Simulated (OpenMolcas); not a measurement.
**OH (SMILES [OH]), step by step**

We compute a series of 9 runs (ROHF/6-31G, CASSCF(7,5)/6-31G, CASPT2(7,5)/6-31G, CASPT2[IPEA 0](7,5)/6-31G, SC-NEVPT2(7,5)/6-31G, PC-NEVPT2(7,5)/6-31G, MC-PDFT[tPBE](7,5)/6-31G, MRCI(7,5)/6-31G, and more) of OH. 

The results are computed with OpenMolcas 26.06.

## (1) The molecule

The species is OH (2 atoms), meant as a doublet with charge 0. As SMILES, `[OH]`. The O1–H2 distance was set to 1.460 Å, away from the relaxed value.

## (2) A single-point energy at ROHF/6-31G (run 1)

step1.input

```
>>> EXPORT MOLCAS_PRINT=2
&GATEWAY
BasLib
$CurrDir
Coord
2
angstrom
O        0.831754      -0.266298       0.429097
H       -0.415880       0.133150      -0.214550
Basis
6-31G
Group
NoSym
&SEWARD
&SCF
UHF
Spin
2
PrOrbitals
1 1
&RASSCF
FileOrb
$Project.UnaOrb
Spin
2
Nactel
1 0 0
Inactive
4
Ras2
1
OutOrbitals
Canonical
OrbListing
Nothing
```

The basis set 6-31G is read from a file made from the Basis Set Exchange's data (not shown).

Started as:

```console
$ export MOLCAS_MEM=1860
$ pymolcas step1.input > step1.log
```

The program printed:

```text
--- Start Module: gateway ---
[...]
--- Stop Module: gateway /rc=_RC_ALL_IS_WELL_ ---
[...]
      Basis functions           11
[...]
--- Start Module: scf ---
[...]
       Convergence after  16 Iterations
[...]
::    Total SCF energy                                -75.2691189365
[...]
      Total spin, S                                     0.5399510095
[...]
--- Stop Module: scf /rc=_RC_ALL_IS_WELL_ ---
--- Start Module: rasscf ---
[...]
      Number of active orbitals                  1
[...]
      Spin quantum number                      0.5
[...]
      Active orbitals                            1
[...]
      Number of CSFs                             1
[...]
      Number of root(s) required                 1
[...]
      Convergence after  7 iterations
[...]
      printout of CI-coefficients larger than  0.05 for root  1
      energy=     -75.270952
      conf/sym  1     Coeff  Weight
             1  u   1.00000 1.00000
      Natural orbitals and occupation numbers for root  1
      sym 1:   1.000000
      ************************************************************************************************************************
      *                                                    Final results                                                     *
[...]
::    RASSCF root number  1 Total energy:    -75.27095156
[...]
      Total electronic charge=    9.000000
      Total            charge=   -0.000000
[...]
      Dipole Moment (debye):
      Origin of the operator (angstrom)=    0.7578   -0.2426    0.3909
                   X= -1.8036E+00               Y=  5.7743E-01               Z= -9.3044E-01           Total=  2.1100E+00
      Quadrupole Moment (debye*angstrom):
[...]
--- Stop Module: rasscf /rc=_RC_ALL_IS_WELL_ ---
[...]
```

It took 2.4 s on 1 thread of Arm Neoverse V1, shared host; peak memory 0.37 GiB.

## (3) A single-point energy at CASSCF(7,5)/6-31G (run 2)

step2.inp

```
&GATEWAY
  BasLib
  $CurrDir
  Coord
  2
  angstrom
  O        0.831754      -0.266298       0.429097
  H       -0.415880       0.133150      -0.214550
  Basis
  6-31G
  Group
  NoSym

&SEWARD

&RASSCF
  FileOrb
  $CurrDir/step1.RasOrb
  Spin
  2
  Nactel
  7 0 0
  Inactive
  1
  Ras2
  5
  OrbListing
  Nothing
  OrbAppear
  Compact
```

The basis set 6-31G is read from a file made from the Basis Set Exchange's data (not shown).

Started as:

```console
$ export MOLCAS_MEM=1860
$ pymolcas step2.inp > step2.log
```

The program printed:

```text
--- Start Module: gateway ---
[...]
--- Stop Module: gateway /rc=_RC_ALL_IS_WELL_ ---
--- Start Module: seward ---
[...]
      Basis functions           11
--- Stop Module: seward /rc=_RC_ALL_IS_WELL_ ---
--- Start Module: rasscf ---
[...]
      Number of active orbitals                  5
[...]
      Spin quantum number                      0.5
[...]
      Active orbitals                            5
[...]
      Number of CSFs                            40
[...]
      Number of root(s) required                 1
[...]
      Convergence after  8 iterations
[...]
      printout of CI-coefficients larger than  0.05 for root  1
      energy=     -75.332780
      conf/sym  11111     Coeff  Weight
             1  222u0  -0.95461 0.91128
             4  22udu   0.11212 0.01257
             5  22uud   0.06471 0.00419
            16  220u2  -0.26695 0.07126
      Natural orbitals and occupation numbers for root  1
      sym 1:   1.999127   1.999589   1.840702   1.000000   0.160582
      ************************************************************************************************************************
      *                                                    Final results                                                     *
[...]
::    RASSCF root number  1 Total energy:    -75.33278018
[...]
      Total electronic charge=    9.000000
      Total            charge=   -0.000000
[...]
      Dipole Moment (debye):
      Origin of the operator (angstrom)=    0.7578   -0.2426    0.3909
                   X= -1.0910E+00               Y=  3.4930E-01               Z= -5.6285E-01           Total=  1.2764E+00
      Quadrupole Moment (debye*angstrom):
[...]
--- Stop Module: rasscf /rc=_RC_ALL_IS_WELL_ ---
[...]
```

Run time: 1.7 s. Hardware: 1 thread of Arm Neoverse V1, shared host; peak memory 0.37 GiB.

Run 3 isn't shown in full; the table further down has it.

## (4) The energy at CASPT2[IPEA 0](7,5)/6-31G (run 4)

step4.input

```
&GATEWAY
BasLib=$CurrDir
Coord
2
angstrom
O        0.831754      -0.266298       0.429097
H       -0.415880       0.133150      -0.214550
Basis=6-31G
Group=NoSym
&SEWARD
&RASSCF
FileOrb=$CurrDir/step2.RasOrb
Spin=2
Nactel=7 0 0
Inactive=1
Ras2=5
OrbListing=Nothing
OrbAppear=Compact
&CASPT2
IPEA=0
Imaginary=0.1
Frozen=1
```

The basis set 6-31G is read from a file made from the Basis Set Exchange's data (not shown).

Started as:

```console
$ export MOLCAS_MEM=1860
$ pymolcas step4.input > step4.log
```

The program printed:

```text
--- Start Module: gateway ---
[...]
--- Stop Module: gateway /rc=_RC_ALL_IS_WELL_ ---
[...]
      Basis functions           11
[...]
--- Start Module: rasscf ---
[...]
      Number of active orbitals                  5
[...]
      Spin quantum number                      0.5
[...]
      Active orbitals                            5
[...]
      Number of CSFs                            40
[...]
      Number of root(s) required                 1
[...]
      Convergence after  4 iterations
[...]
      printout of CI-coefficients larger than  0.05 for root  1
      energy=     -75.332780
      conf/sym  11111     Coeff  Weight
             1  222u0  -0.95461 0.91128
             4  22udu   0.11212 0.01257
             5  22uud   0.06471 0.00419
            16  220u2  -0.26695 0.07126
      Natural orbitals and occupation numbers for root  1
      sym 1:   1.999127   1.999589   1.840702   1.000000   0.160582
      ************************************************************************************************************************
      *                                                    Final results                                                     *
[...]
::    RASSCF root number  1 Total energy:    -75.33278018
[...]
      Total electronic charge=    9.000000
      Total            charge=   -0.000000
[...]
      Dipole Moment (debye):
      Origin of the operator (angstrom)=    0.7578   -0.2426    0.3909
                   X= -1.0910E+00               Y=  3.4930E-01               Z= -5.6285E-01           Total=  1.2764E+00
      Quadrupole Moment (debye*angstrom):
[...]
--- Stop Module: rasscf /rc=_RC_ALL_IS_WELL_ ---
--- Start Module: caspt2 ---
[...]
 ###    WARNING: User changed nr of frozen orbitals.                         ###
 ###############################################################################
[...]
      E2 (Variational):          -0.0653292569
      Total energy:             -75.3981094356
[...]
      Reference weight:           0.97989
[...]
::    CASPT2 Root  1     Total energy:    -75.39810944
[...]
--- Stop Module: caspt2 /rc=_RC_ALL_IS_WELL_ ---
[...]
```

Wall time 1.7 s (1 thread of Arm Neoverse V1, shared host); peak memory 0.37 GiB.

Runs 5 to 8 aren't shown in full; the table further down has their settings and results.

## (5) A single-point energy at MRACPF(7,5)/6-31G (run 9)

step9.input

```
&gateway
baslib = $CurrDir
coord
2
angstrom
O        0.831754      -0.266298       0.429097
H       -0.415880       0.133150      -0.214550
basis = 6-31G
group = NoSym
&seward
&rasscf
fileorb = $CurrDir/step2.RasOrb
spin = 2
nactel = 7 0 0
inactive = 1
ras2 = 5
orblisting = Nothing
orbappear = Compact
&motra
lumorb
frozen = 1
&guga
electrons = 7
spin = 2
inactive = 0
active = 5
ciall = 1
&mrci
acpf
```

The basis set 6-31G is read from a file made from the Basis Set Exchange's data (not shown).

Started as:

```console
$ export MOLCAS_MEM=1860
$ pymolcas step9.input > step9.log
```

The program printed:

```text
--- Start Module: gateway ---
[...]
--- Stop Module: gateway /rc=_RC_ALL_IS_WELL_ ---
[...]
      Basis functions           11
[...]
      Number of active orbitals                  5
[...]
      Spin quantum number                      0.5
[...]
      Active orbitals                            5
[...]
      Number of CSFs                            40
[...]
      Number of root(s) required                 1
[...]
      Convergence after  4 iterations
[...]
      printout of CI-coefficients larger than  0.05 for root  1
      energy=     -75.332780
      conf/sym  11111     Coeff  Weight
             1  222u0  -0.95461 0.91128
             4  22udu   0.11212 0.01257
             5  22uud   0.06471 0.00419
            16  220u2  -0.26695 0.07126
      Natural orbitals and occupation numbers for root  1
      sym 1:   1.999127   1.999589   1.840702   1.000000   0.160582
      ************************************************************************************************************************
      *                                                    Final results                                                     *
[...]
::    RASSCF root number  1 Total energy:    -75.33278018
[...]
      Dipole Moment (debye):
      Origin of the operator (angstrom)=    0.7578   -0.2426    0.3909
                   X= -1.0910E+00               Y=  3.4930E-01               Z= -5.6285E-01           Total=  1.2764E+00
      Quadrupole Moment (debye*angstrom):
[...]
      *** WARNING: Default frozen orbitals is overwritten by user input.
      *** Default values:   1
[...]
--- Start Module: guga ---
[...]
--- Stop Module: guga /rc=_RC_ALL_IS_WELL_ ---
--- Start Module: mrci ---
[...]
       USE THE DEFAULT ACPF G-VALUE GFAC=  0.28571428571428570
[...]
    MR ACPF CALCULATION.
[...]
            REFERENCE CI ENERGY:   -75.33278018
[...]
        ACPF CORRELATION ENERGY:    -0.06993934
                    ACPF ENERGY:   -75.40271952
[...]
      Total electronic charge=    9.000000
      Total            charge=   -0.000000
[...]
  ACPF State   1     Total energy:    -75.40271952
[...]
--- Stop Module: mrci /rc=_RC_ALL_IS_WELL_ ---
[...]
```

Run time: 1.8 s. Hardware: 1 thread of Arm Neoverse V1, shared host; peak memory 0.37 GiB.

## (6) The series

| run | level | active rule | inactive | energy (Eh) | dipole moment (D) of the reference | wall time |
| --- | --- | --- | --- | --- | --- | --- |
| 1 | ROHF/6-31G | – | – | -75.270952 | 2.11 | 2.4 s |
| 2 | CASSCF(7,5)/6-31G | full valence | 1 | -75.332780 | 1.28 | 1.7 s |
| 3 | CASPT2(7,5)/6-31G | full valence | 1 | -75.396471 | 1.28 | 1.7 s |
| 4 | CASPT2[IPEA 0](7,5)/6-31G | full valence | 1 | -75.398109 | 1.28 | 1.7 s |
| 5 | SC-NEVPT2(7,5)/6-31G | full valence | 1 | -75.388074 | 1.28 | 1.7 s |
| 6 | PC-NEVPT2(7,5)/6-31G | full valence | 1 | -75.389254 | 1.28 | 1.7 s |
| 7 | MC-PDFT[tPBE](7,5)/6-31G | full valence | 1 | -75.549304 | 1.28 | 1.9 s |
| 8 | MRCI(7,5)/6-31G | full valence | 1 | -75.401562 | 1.28 | 1.8 s |
| 9 | MRACPF(7,5)/6-31G | full valence | 1 | -75.402720 | 1.28 | 1.8 s |

## (7) Summary of results

| quantity | value |
| --- | --- |
| run 9, MRACPF(7,5)/6-31G: total energy | -75.40272 Eh |
| run 9, MRACPF(7,5)/6-31G: dipole moment (CASSCF density) | 1.28 D |

What this shows: Below the ROHF energy at the same shape and in the same basis (6-31G): CASSCF(7,5) -61.8 mEh; CASPT2(7,5) -125.5 mEh; CASPT2[IPEA 0](7,5) -127.2 mEh; SC-NEVPT2(7,5) -117.1 mEh; PC-NEVPT2(7,5) -118.3 mEh; MRCI(7,5) -130.6 mEh. Active-space methods hold only the correlation inside their space unless a perturbation or CI step follows. All runs together took 16 s, the longest 2.4 s.
